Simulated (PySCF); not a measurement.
**One shape, several levels: NClO (nitrosyl chloride)**

Wanted: a comparison of 6 runs (HF/3-21G, B3LYP/6-31G*, CAM-B3LYP/cc-pVTZ, M06-2X/cc-pVTZ, wB97M-V/cc-pVTZ, wB97X/cc-pVTZ) of NClO (nitrosyl chloride). The job is set up through a Python script.

The calculation is run with PySCF 2.14.0.

1 further run of the same task is left out (set aside as unsound or not needed).

**1. The molecule**

The species is NClO (3 atoms), meant as a singlet with charge 0. As SMILES, `O=NCl`. The shape is that of a GFN2-xTB optimisation.

Bond lengths: O1–N2 1.163 Å, N2–Cl3 1.793 Å. Angles: O1–N2–Cl3 115.6°.

**2. A single-point energy at HF/3-21G (run 1)**

Input file geometry.xyz:

```xyz
3
ClNO
O      0.995450    -0.326040     0.512650
N      0.005860    -0.551390    -0.056070
Cl    -1.001310     0.877440    -0.456580
```

Input file input.py:

```python
from pyscf import gto, scf

mol = gto.M(
    atom='geometry.xyz',
    basis='3-21g',
    charge=0,
    verbose=3,
    max_memory=1860,
    spin=0,
)

hf = scf.RHF(mol)
hf.conv_tol = 1e-10
hf.kernel()
if not hf.converged:
    hf = hf.newton().run(hf.mo_coeff, hf.mo_occ)

e_tot = hf.e_tot
print('E(%s) = %.9f' % ('HF', e_tot))
```

The run is started by

```bash
OMP_NUM_THREADS=1 python input.py
```

The program printed:

```text
converged SCF energy = -585.742589506868
E(HF) = -585.742589507
```

It took 0.54 s on 1 thread of Arm Neoverse V2, shared host; peak memory 0.099 GiB.

**3. The energy at B3LYP/6-31G(d) (spherical functions) (run 2)**

Changes to geometry.xyz since step 2:

```diff
@@ -1,3 +1,3 @@
 3
-ClNO
+
 O      0.995450    -0.326040     0.512650
```

Input file job.py:

```python
from pyscf import gto, dft

mol = gto.M(
    atom='geometry.xyz',
    max_memory=1860,
    basis='6-31g*',
    verbose=4,
)

ks = dft.RKS(mol)
ks.xc = 'b3lyp'
ks.conv_tol = 1e-10
ks.grids.level = 5
ks.kernel()
if not ks.converged:
    ks = ks.newton().run(ks.mo_coeff, ks.mo_occ)

energy = ks.e_tot
print('E(%s) = %.9f' % ('B3LYP', energy))
```

The run is started by

```bash
OMP_NUM_THREADS=1 python job.py
```

The program printed:

```text
PySCF version 2.14.0

[INPUT] num. atoms = 3
[INPUT] num. electrons = 32
[INPUT] charge = 0
[INPUT] spin (= nelec alpha-beta = 2S) = 0
[INPUT] symmetry False subgroup None
[INPUT] Mole.unit = angstrom
[INPUT] Symbol           X                Y                Z      unit          X                Y                Z       unit  Magmom
[INPUT]  1 O      0.995450000000  -0.326040000000   0.512650000000 AA    1.881127870698  -0.616126305653   0.968768097758 Bohr   0.0
[INPUT]  2 N      0.005860000000  -0.551390000000  -0.056070000000 AA    0.011073795090  -1.041976087824  -0.105956943804 Bohr   0.0
[INPUT]  3 Cl    -1.001310000000   0.877440000000  -0.456580000000 AA   -1.892201665788   1.658121290738  -0.862811153954 Bohr   0.0

[... 62 lines left out ...]
converged SCF energy = -590.071720309807
E(B3LYP) = -590.071720310
```

It took 4.5 s on 1 thread of Arm Neoverse V2, shared host; peak memory 0.26 GiB.

Runs 3 to 5 aren't shown in full; the table further down has their settings and results.

**4. A single-point energy at wB97X/cc-pVTZ (run 6)**

Input file run.py:

```python
# nitrosyl chloride
from pyscf import gto, dft

mol = gto.M(
    atom=[
    ('O', (0.995450, -0.326040, 0.512650)),
    ('N', (0.005860, -0.551390, -0.056070)),
    ('Cl', (-1.001310, 0.877440, -0.456580)),
],
    verbose=3,
    charge=0,
    spin=0,
    basis='cc-pvtz',
    max_memory=1860,
)

calc0 = dft.RKS(mol)
calc0.xc = 'wb97x'
calc0.grids.level = 5
calc0.conv_tol = 1e-10
calc0.kernel()
if not calc0.converged:
    calc0 = calc0.newton().run(calc0.mo_coeff, calc0.mo_occ)

etot = calc0.e_tot
print(f'total energy: {etot:.8f} hartree')
```

The run is started by

```bash
OMP_NUM_THREADS=1 python run.py
```

The program printed:

```text
converged SCF energy = -590.112034879179
total energy: -590.11203488 hartree
```

It took 16 s on 1 thread of Arm Neoverse V2, shared host; peak memory 0.46 GiB.

**5. Overview of the runs**

| run | level | integration grid | nlc grid | energy (Eh) | dipole moment (D) | HOMO energy (eV) | LUMO energy (eV) | wall time |
| --- | --- | --- | --- | --- | --- | --- | --- | --- |
| 1 | HF/3-21G | – | – | -585.742590 | 0.48 | -11.97 | 1.39 | 0.54 s |
| 2 | B3LYP/6-31G* (spherical functions) | 5 | – | -590.071720 | 0.56 | -8.07 | -3.56 | 4.5 s |
| 3 | CAM-B3LYP/cc-pVTZ | 5 | – | -590.118424 | 0.43 | -9.79 | -2.13 | 17 s |
| 4 | M06-2X/cc-pVTZ | 5 | – | -590.084412 | 0.43 | -9.83 | -2.11 | 21 s |
| 5 | wB97M-V/cc-pVTZ | 5 | 1 | -590.097932 | 0.51 | -10.63 | -0.84 | 38 s |
| 6 | wB97X/cc-pVTZ | 5 | – | -590.112035 | 0.52 | -10.76 | -0.96 | 16 s |

**6. Results**

```
            quantity          value
 run 6: total energy  -590.11203 Eh
run 6: dipole moment         0.52 D
  run 6: HOMO energy      -10.76 eV
  run 6: LUMO energy       -0.96 eV
run 6: HOMO–LUMO gap        9.80 eV
```

What this shows: The dipole moment (its size) runs from 0.43 D (CAM-B3LYP/cc-pVTZ) to 0.56 D (B3LYP/6-31G*). The two ends differ in method and basis. The HOMO–LUMO gap runs from 4.51 eV (B3LYP/6-31G*) to 13.36 eV (HF/3-21G). Totals of different functionals can't be ranked against each other. All runs together took 98 s, the longest 38 s.
